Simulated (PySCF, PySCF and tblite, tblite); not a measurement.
**C₅H₉N: a scan of pyramidal angle**

How do energy and shieldings of C₅H₉N (`C=C1CCNC1`) change along pyramidal angle?

Computed with tblite 0.8.0 (tight binding) and PySCF 2.14.0 (DFT, with response routines of our own); each step states its level. Atoms count from 0 throughout.

## Step 1: The molecule as given

15 atoms, charge 0, multiplicity 1; geometry from: force field or distance geometry start.

Bonds of the start (Å): C0–C1 1.35, C0–H6 1.09, C0–H7 1.08, C1–C2 1.50, C1–C5 1.49, C2–C3 1.54, C2–H8 1.09, C2–H9 1.10, C3–H10 1.10, C3–H11 1.10, C3–N4 1.46, C5–H13 1.10, C5–H14 1.10, N4–C5 1.47, N4–H12 1.02.

## Step 2: GFN2-xTB relaxation, start minimum

Job settings and geometry (Å):

```
{"job": {"xc": "GFN2-xTB", "basis": "xTB", "kind": "relax"}, "charge": 0, "multiplicity": 1}
C      2.112700    -0.084400     0.222700
C      0.774600     0.013800     0.042500
C     -0.224200    -0.918100     0.658300
C     -1.496400    -0.533700    -0.118900
N     -1.354400     0.889300    -0.411500
C      0.065500     1.046300    -0.765000
H      2.783100     0.628800    -0.247700
H      2.547000    -0.861000     0.838500
H      0.026000    -1.972800     0.521300
H     -0.356100    -0.695800     1.726300
H     -1.574900    -1.113800    -1.045700
H     -2.404200    -0.737600     0.476100
H     -1.523400     1.422200     0.447400
H      0.213400     0.854300    -1.834600
H      0.406800     2.070500    -0.531600
```

On the command line:

```sh
$ OMP_NUM_THREADS=1 python ens_run.py task.json out
```

The driver reads the study from task.json and runs its stages one after another.

Output:

```text
step      E/eV     max force
  0    -494.74796    2.864
  1    -494.78487    2.250
  2    -494.82081    0.263
  3    -494.82613    0.198
  4    -494.83360    0.153
  5    -494.83526    0.125
  6    -494.83820    0.126
  7    -494.83972    0.111
  8    -494.84091    0.070
  9    -494.84140    0.047
 10    -494.84178    0.048
 11    -494.84215    0.054
 12    -494.84250    0.046
 13    -494.84277    0.035
 14    -494.84299    0.036
 15    -494.84317    0.029
 16    -494.84329    0.028
 17    -494.84335    0.018
 18    -494.84340    0.017
 19    -494.84344    0.018
 20    -494.84349    0.016
 21    -494.84352    0.015
 22    -494.84355    0.012
 23    -494.84357    0.013
 24    -494.84360    0.014
 25    -494.84363    0.013
 26    -494.84366    0.015
 27    -494.84368    0.016
 28    -494.84371    0.016
 29    -494.84374    0.015
 30    -494.84377    0.013
 31    -494.84381    0.022
 32    -494.84385    0.025
 33    -494.84391    0.018
 34    -494.84397    0.018
 35    -494.84402    0.018
 36    -494.84408    0.026
 37    -494.84415    0.027
 38    -494.84422    0.019
 39    -494.84427    0.018
 40    -494.84431    0.017
 41    -494.84435    0.020
 42    -494.84440    0.018
 43    -494.84444    0.013
 44    -494.84447    0.016
 45    -494.84450    0.017
 46    -494.84455    0.018
 47    -494.84460    0.016
 48    -494.84463    0.013
 49    -494.84466    0.010
 50    -494.84468    0.012
 51    -494.84470    0.012
 52    -494.84472    0.008
 53    -494.84472    0.007
 54    -494.84473    0.006
 55    -494.84473    0.006
 56    -494.84474    0.006
 57    -494.84474    0.005
 58    -494.84475    0.004
 59    -494.84475    0.004
 60    -494.84475    0.004
 61    -494.84475    0.004
 62    -494.84475    0.005
 63    -494.84476    0.004
 64    -494.84476    0.004
 65    -494.84476    0.004
 66    -494.84476    0.004
 67    -494.84476    0.004
 68    -494.84477    0.004
 69    -494.84477    0.003
 70    -494.84477    0.003
```

Hardware: 1 thread of Intel Xeon Platinum 8488C, shared host.

Gain 0.097 eV; displacement 0.06 Å root mean square.

## Step 3: Relaxed scan, pyramidal angle

Job settings and geometry (Å):

```
{"job": {"xc": "GFN2-xTB", "basis": "xTB", "coordinate": [["t", [12, 3, 5, 4], 0.3333333333333333], ["t", [3, 5, 12, 4], 0.3333333333333333], ["t", [5, 12, 3, 4], 0.3333333333333333]], "kind": "drive"}, "charge": 0, "multiplicity": 1}
C      2.112229    -0.051708     0.255173
C      0.807398    -0.004394     0.065230
C     -0.222515    -0.946001     0.631797
C     -1.512395    -0.513327    -0.090106
N     -1.348376     0.898933    -0.407879
C      0.061834     1.022621    -0.760975
H      2.774041     0.675000    -0.184401
H      2.571379    -0.820756     0.853153
H      0.029996    -1.990492     0.455335
H     -0.314318    -0.796441     1.711033
H     -1.606812    -1.054519    -1.036838
H     -2.414991    -0.677880     0.497171
H     -1.532397     1.451832     0.425343
H      0.166062     0.775709    -1.825012
H      0.424451     2.039412    -0.610936
```

Output:

```text
point  coordinate     E/eV
  0    -38.200     -494.84472
  1    -28.500     -494.76264
  2    -14.200     -494.60915
  3      0.300     -494.57842
  4     14.600     -494.66249
  5     27.700     -494.78251
  6     37.200     -494.79314
  7     44.700     -494.63355
```

Hardware: 1 thread of Intel Xeon Platinum 8488C, shared host.

The highest point is number 3, 6.1 kcal/mol above the first.

## Step 4: Relaxed scan, pyramidal angle

job is that of step 3.

Output:

```text
point  coordinate     E/eV
  0    -45.600     -494.74520
```

## Step 5: Shieldings, coordinate held at 44.7: PBE/pcSseg-1

Job settings and geometry (Å):

```
{"job": {"kind": "nmr", "xc": "PBE", "basis": "pcSseg-1", "every": 1, "pop": false}, "charge": 0, "multiplicity": 1}
C      2.143438    -0.145397     0.138143
C      0.830850    -0.014928     0.111003
C     -0.185833    -0.960114     0.687899
C     -1.481073    -0.464889     0.047299
N     -1.308837     1.001889     0.011955
C      0.061170     1.105331    -0.537397
H      2.794796     0.590209    -0.301411
H      2.616968    -0.993159     0.602331
H      0.030727    -2.003865     0.465774
H     -0.230844    -0.836191     1.771580
H     -1.582569    -0.894752    -0.960128
H     -2.370490    -0.716487     0.628288
H     -1.889615     1.274551    -0.779363
H      0.085927     0.969698    -1.629213
H      0.478904     2.088396    -0.306692
```

Output:

```text
coarse grid: 12072 points
cycle   1  E = -250.1613137818  dE =  5.700e-01  |g| = 5.573e-01  |ddm| = 3.518e+00
cycle   2  E = -250.0646423869  dE =  9.667e-02  |g| = 8.277e-01  |ddm| = 1.497e+00
cycle   3  E = -250.2461759490  dE = -1.815e-01  |g| = 9.269e-02  |ddm| = 9.833e-01
cycle   4  E = -250.2475821385  dE = -1.406e-03  |g| = 4.087e-02  |ddm| = 1.083e-01
cycle   5  E = -250.2479269569  dE = -3.448e-04  |g| = 9.460e-03  |ddm| = 4.237e-02
cycle   6  E = -250.2479363486  dE = -9.392e-06  |g| = 7.298e-03  |ddm| = 1.362e-02
cycle   7  E = -250.2479502290  dE = -1.388e-05  |g| = 6.208e-04  |ddm| = 6.413e-03
cycle   8  E = -250.2479503050  dE = -7.606e-08  |g| = 2.924e-04  |ddm| = 9.207e-04
final grid: 115384 points
cycle   9  E = -250.2960346376  dE = -3.342e-05  |g| = 1.389e-02  |ddm| = 4.672e-02
cycle  10  E = -250.2959543671  dE =  8.027e-05  |g| = 2.250e-02  |ddm| = 3.545e-02
cycle  11  E = -250.2960807019  dE = -1.263e-04  |g| = 4.205e-03  |ddm| = 2.420e-02
cycle  12  E = -250.2960852025  dE = -4.501e-06  |g| = 6.999e-04  |ddm| = 3.931e-03
cycle  13  E = -250.2960853260  dE = -1.234e-07  |g| = 1.750e-04  |ddm| = 6.904e-04
cycle  14  E = -250.2960853323  dE = -6.312e-09  |g| = 4.409e-05  |ddm| = 1.795e-04
cycle  15  E = -250.2960853327  dE = -3.968e-10  |g| = 1.037e-05  |ddm| = 5.144e-05
converged SCF energy = -250.2960853327

GIAO shielding tensors (ppm)
atom      isotropic    diamagn.    paramagn.     s11        s22        s33       span
  0 C       74.599     249.900    -175.301    -29.013     92.727    160.083    189.096
  1 C       23.629     260.997    -237.368    -82.684     30.951    122.621    205.306
  2 C      144.178     246.385    -102.207    123.591    147.071    161.871     38.280
  3 C      124.849     248.611    -123.761     96.715    115.916    161.917     65.202
  4 N      197.872     315.812    -117.941    149.151    184.792    259.672    110.521
  5 C      120.167     246.942    -126.774     94.139    114.249    152.113     57.973
  6 H       26.398      30.293      -3.895     23.509     25.060     30.624      7.115
  7 H       26.347      30.327      -3.980     23.434     24.930     30.677      7.243
  8 H       29.205      30.214      -1.009     25.675     27.808     34.133      8.458
  9 H       28.944      29.431      -0.487     24.607     27.486     34.738     10.131
 10 H       28.710      30.965      -2.255     23.699     28.092     34.338     10.639
 11 H       28.254      28.971      -0.717     24.290     26.368     34.104      9.814
 12 H       30.416      31.059      -0.643     22.238     29.009     40.001     17.762
 13 H       27.885      30.861      -2.976     22.861     27.905     32.888     10.027
 14 H       27.634      29.680      -2.046     23.777     26.809     32.317      8.541
```

It took 20 s on 1 thread of Intel Xeon Platinum 8488C, shared host; peak memory 0.57 GiB.

In short: HOMO -5.39 eV, LUMO -0.74 eV; dipole 1.38 D.

## Step 6: Shieldings, coordinate held at 0.3: PBE/pcSseg-1

Job settings and geometry (Å):

```
{"job": {"kind": "nmr", "xc": "PBE", "basis": "pcSseg-1", "every": 1, "pop": false}, "charge": 0, "multiplicity": 1}
C      2.137415    -0.185348     0.076014
C      0.829435    -0.007268     0.076638
C     -0.187286    -0.923283     0.700735
C     -1.497633    -0.552713    -0.002910
N     -1.282836     0.802144    -0.413832
C      0.098843     1.146654    -0.560430
H      2.806188     0.518925    -0.388682
H      2.590923    -1.040204     0.547473
H      0.075859    -1.972802     0.582424
H     -0.258002    -0.705009     1.769233
H     -1.668034    -1.228832    -0.862593
H     -2.363399    -0.633280     0.661353
H     -2.025142     1.445471    -0.589366
H      0.406347     1.253246    -1.616635
H      0.336971     2.093761    -0.053737
```

Output:

```text
coarse grid: 12072 points
cycle   1  E = -250.1550590334  dE =  6.312e-01  |g| = 5.757e-01  |ddm| = 3.546e+00
cycle   2  E = -250.0385333332  dE =  1.165e-01  |g| = 8.934e-01  |ddm| = 1.587e+00
cycle   3  E = -250.2433233230  dE = -2.048e-01  |g| = 1.002e-01  |ddm| = 1.089e+00
cycle   4  E = -250.2450860524  dE = -1.763e-03  |g| = 4.105e-02  |ddm| = 1.306e-01
cycle   5  E = -250.2454225353  dE = -3.365e-04  |g| = 1.462e-02  |ddm| = 4.639e-02
cycle   6  E = -250.2454609329  dE = -3.840e-05  |g| = 9.204e-03  |ddm| = 1.940e-02
cycle   7  E = -250.2454820797  dE = -2.115e-05  |g| = 4.988e-04  |ddm| = 8.212e-03
cycle   8  E = -250.2454821332  dE = -5.355e-08  |g| = 2.480e-04  |ddm| = 9.207e-04
final grid: 115384 points
cycle   9  E = -250.2935057673  dE = -3.076e-05  |g| = 1.321e-02  |ddm| = 4.485e-02
cycle  10  E = -250.2934342243  dE =  7.154e-05  |g| = 2.133e-02  |ddm| = 3.439e-02
cycle  11  E = -250.2935480025  dE = -1.138e-04  |g| = 3.785e-03  |ddm| = 2.320e-02
cycle  12  E = -250.2935515909  dE = -3.588e-06  |g| = 6.545e-04  |ddm| = 3.548e-03
cycle  13  E = -250.2935516947  dE = -1.039e-07  |g| = 2.167e-04  |ddm| = 6.532e-04
cycle  14  E = -250.2935517046  dE = -9.858e-09  |g| = 2.811e-05  |ddm| = 2.210e-04
cycle  15  E = -250.2935517048  dE = -1.629e-10  |g| = 7.487e-06  |ddm| = 4.370e-05
converged SCF energy = -250.2935517048

GIAO shielding tensors (ppm)
atom      isotropic    diamagn.    paramagn.     s11        s22        s33       span
  0 C       74.612     249.971    -175.359    -28.994     92.114    160.717    189.712
  1 C       22.760     260.828    -238.068    -83.634     31.437    120.478    204.112
  2 C      143.260     247.323    -104.064    119.985    148.608    161.186     41.201
  3 C      130.407     243.994    -113.587    102.890    124.583    163.746     60.856
  4 N      236.034     322.662     -86.627    138.150    249.132    320.821    182.671
  5 C      126.125     243.116    -116.992    103.917    119.799    154.658     50.741
  6 H       26.464      30.153      -3.689     23.577     25.267     30.547      6.970
  7 H       26.266      30.397      -4.131     23.306     24.940     30.552      7.246
  8 H       29.227      30.361      -1.134     25.741     27.814     34.126      8.384
  9 H       28.684      29.660      -0.976     24.282     27.487     34.283     10.001
 10 H       27.801      28.829      -1.029     22.105     26.506     34.791     12.686
 11 H       27.990      28.366      -0.376     23.979     26.259     33.732      9.752
 12 H       31.868      32.496      -0.628     21.788     30.601     43.217     21.429
 13 H       27.179      28.948      -1.769     22.038     26.597     32.902     10.863
 14 H       27.111      29.025      -1.914     22.560     26.160     32.612     10.052
```

Wall time 20 s (1 thread of Intel Xeon Platinum 8488C, shared host); peak memory 0.52 GiB.

Key values: HOMO -4.22 eV, LUMO -0.63 eV; dipole 0.77 D.

## Step 7: Shieldings, coordinate held at -45.6: PBE/pcSseg-1

Job settings and geometry (Å):

```
{"job": {"kind": "nmr", "xc": "PBE", "basis": "pcSseg-1", "every": 1, "pop": false}, "charge": 0, "multiplicity": 1}
C      2.100363    -0.035763     0.254417
C      0.795930     0.005901     0.061500
C     -0.235858    -0.926027     0.635356
C     -1.509435    -0.505380    -0.109077
N     -1.374734     0.930584    -0.407132
C      0.051077     1.017141    -0.775526
H      2.760931     0.686811    -0.193065
H      2.559857    -0.796341     0.862494
H      0.015286    -1.974611     0.482310
H     -0.341113    -0.756877     1.711098
H     -1.580130    -1.039592    -1.061656
H     -2.423673    -0.688263     0.455854
H     -1.359604     1.326389     0.535602
H      0.143329     0.752816    -1.836430
H      0.420984     2.035602    -0.650606
```

Output:

```text
coarse grid: 12072 points
cycle   1  E = -250.1671940111  dE =  5.673e-01  |g| = 5.463e-01  |ddm| = 3.520e+00
cycle   2  E = -250.0913684853  dE =  7.583e-02  |g| = 7.693e-01  |ddm| = 1.414e+00
cycle   3  E = -250.2491461117  dE = -1.578e-01  |g| = 8.636e-02  |ddm| = 8.865e-01
cycle   4  E = -250.2503645851  dE = -1.218e-03  |g| = 4.172e-02  |ddm| = 1.015e-01
cycle   5  E = -250.2507369826  dE = -3.724e-04  |g| = 1.194e-02  |ddm| = 5.195e-02
cycle   6  E = -250.2507556720  dE = -1.869e-05  |g| = 7.773e-03  |ddm| = 1.537e-02
cycle   7  E = -250.2507714176  dE = -1.575e-05  |g| = 5.954e-04  |ddm| = 7.894e-03
cycle   8  E = -250.2507714932  dE = -7.561e-08  |g| = 2.954e-04  |ddm| = 8.374e-04
final grid: 115384 points
cycle   9  E = -250.2987752019  dE = -3.554e-05  |g| = 1.307e-02  |ddm| = 4.245e-02
cycle  10  E = -250.2987128504  dE =  6.235e-05  |g| = 2.027e-02  |ddm| = 3.170e-02
cycle  11  E = -250.2988167813  dE = -1.039e-04  |g| = 3.728e-03  |ddm| = 2.131e-02
cycle  12  E = -250.2988203216  dE = -3.540e-06  |g| = 6.607e-04  |ddm| = 3.538e-03
cycle  13  E = -250.2988204358  dE = -1.142e-07  |g| = 9.509e-05  |ddm| = 6.388e-04
cycle  14  E = -250.2988204377  dE = -1.846e-09  |g| = 3.985e-05  |ddm| = 1.397e-04
cycle  15  E = -250.2988204380  dE = -3.764e-10  |g| = 8.803e-06  |ddm| = 5.604e-05
converged SCF energy = -250.2988204380

GIAO shielding tensors (ppm)
atom      isotropic    diamagn.    paramagn.     s11        s22        s33       span
  0 C       75.159     250.778    -175.619    -27.875     91.716    161.638    189.513
  1 C       23.128     262.297    -239.169    -80.128     30.167    119.343    199.471
  2 C      142.043     249.101    -107.058    120.241    146.867    159.022     38.781
  3 C      125.412     247.558    -122.145     86.710    127.605    161.921     75.211
  4 N      182.273     319.609    -137.336    154.592    182.001    210.228     55.636
  5 C      119.479     246.065    -126.586     84.953    123.168    150.316     65.364
  6 H       26.319      30.607      -4.288     23.503     24.911     30.543      7.041
  7 H       26.257      30.738      -4.480     23.490     24.580     30.702      7.212
  8 H       28.960      30.787      -1.827     25.219     27.567     34.094      8.875
  9 H       29.323      30.930      -1.606     25.016     28.154     34.800      9.784
 10 H       28.873      29.990      -1.118     23.905     27.896     34.816     10.911
 11 H       28.422      29.344      -0.922     24.070     27.025     34.172     10.103
 12 H       30.929      32.974      -2.045     23.976     30.116     38.694     14.717
 13 H       28.124      29.644      -1.520     23.471     27.554     33.348      9.878
 14 H       27.972      30.339      -2.367     24.117     27.436     32.363      8.246
```

Wall time 20 s (1 thread of Intel Xeon Platinum 8488C, shared host); peak memory 0.58 GiB.

Key values: HOMO -5.58 eV, LUMO -0.77 eV; dipole 1.22 D.

## Step 8: Shieldings, coordinate held at 27.7: PBE/pcSseg-1

Job settings and geometry (Å):

```
{"job": {"kind": "nmr", "xc": "PBE", "basis": "pcSseg-1", "every": 1, "pop": false}, "charge": 0, "multiplicity": 1}
C      2.138939    -0.178135     0.088536
C      0.829979    -0.009076     0.096692
C     -0.187771    -0.932608     0.709321
C     -1.486341    -0.520795     0.014957
N     -1.294159     0.898842    -0.167071
C      0.083802     1.137362    -0.536736
H      2.799547     0.535827    -0.373397
H      2.601469    -1.034798     0.548132
H      0.057795    -1.983973     0.570916
H     -0.259131    -0.727660     1.779831
H     -1.593639    -1.074645    -0.937034
H     -2.374333    -0.705069     0.622486
H     -1.992871     1.381653    -0.712575
H      0.258627     1.130843    -1.628121
H      0.413132     2.107283    -0.150774
```

Output:

```text
coarse grid: 12072 points
cycle   1  E = -250.1629813321  dE =  6.070e-01  |g| = 5.696e-01  |ddm| = 3.535e+00
cycle   2  E = -250.0534081331  dE =  1.096e-01  |g| = 8.705e-01  |ddm| = 1.573e+00
cycle   3  E = -250.2502571119  dE = -1.968e-01  |g| = 9.956e-02  |ddm| = 1.058e+00
cycle   4  E = -250.2519150623  dE = -1.658e-03  |g| = 4.248e-02  |ddm| = 1.227e-01
cycle   5  E = -250.2522793511  dE = -3.643e-04  |g| = 1.391e-02  |ddm| = 4.667e-02
cycle   6  E = -250.2523111349  dE = -3.178e-05  |g| = 9.363e-03  |ddm| = 1.878e-02
cycle   7  E = -250.2523330481  dE = -2.191e-05  |g| = 5.285e-04  |ddm| = 8.270e-03
cycle   8  E = -250.2523331107  dE = -6.261e-08  |g| = 2.411e-04  |ddm| = 9.939e-04
final grid: 115384 points
cycle   9  E = -250.2999513961  dE = -3.397e-05  |g| = 1.300e-02  |ddm| = 4.055e-02
cycle  10  E = -250.2998817546  dE =  6.964e-05  |g| = 2.100e-02  |ddm| = 3.354e-02
cycle  11  E = -250.2999922149  dE = -1.105e-04  |g| = 3.869e-03  |ddm| = 2.282e-02
cycle  12  E = -250.2999959681  dE = -3.753e-06  |g| = 6.813e-04  |ddm| = 3.636e-03
cycle  13  E = -250.2999960846  dE = -1.165e-07  |g| = 1.946e-04  |ddm| = 6.646e-04
cycle  14  E = -250.2999960924  dE = -7.840e-09  |g| = 3.350e-05  |ddm| = 1.929e-04
cycle  15  E = -250.2999960926  dE = -2.323e-10  |g| = 7.817e-06  |ddm| = 4.833e-05
converged SCF energy = -250.2999960926

GIAO shielding tensors (ppm)
atom      isotropic    diamagn.    paramagn.     s11        s22        s33       span
  0 C       74.528     250.029    -175.500    -29.049     92.724    159.911    188.960
  1 C       24.030     260.816    -236.786    -83.126     31.949    123.267    206.393
  2 C      143.570     246.374    -102.804    122.801    147.554    160.356     37.555
  3 C      129.210     246.658    -117.448    105.007    120.890    161.733     56.726
  4 N      211.929     319.616    -107.688    144.037    206.282    285.467    141.430
  5 C      125.375     244.920    -119.545    104.842    117.184    154.099     49.257
  6 H       26.490      30.215      -3.725     23.591     25.189     30.691      7.101
  7 H       26.303      30.360      -4.057     23.370     24.960     30.580      7.209
  8 H       29.264      30.297      -1.032     25.783     27.875     34.134      8.351
  9 H       28.823      29.459      -0.636     24.492     27.275     34.703     10.211
 10 H       28.312      29.896      -1.584     23.246     27.103     34.588     11.342
 11 H       28.198      28.623      -0.425     24.159     26.211     34.223     10.063
 12 H       31.408      31.582      -0.174     22.055     30.331     41.838     19.783
 13 H       27.550      29.742      -2.192     22.545     27.170     32.934     10.389
 14 H       27.394      29.104      -1.710     23.130     26.444     32.607      9.477
```

Wall time 20 s (1 thread of Intel Xeon Platinum 8488C, shared host); peak memory 0.59 GiB.

In short: HOMO -4.66 eV, LUMO -0.65 eV; dipole 0.88 D.

[end of part 1 of 4]
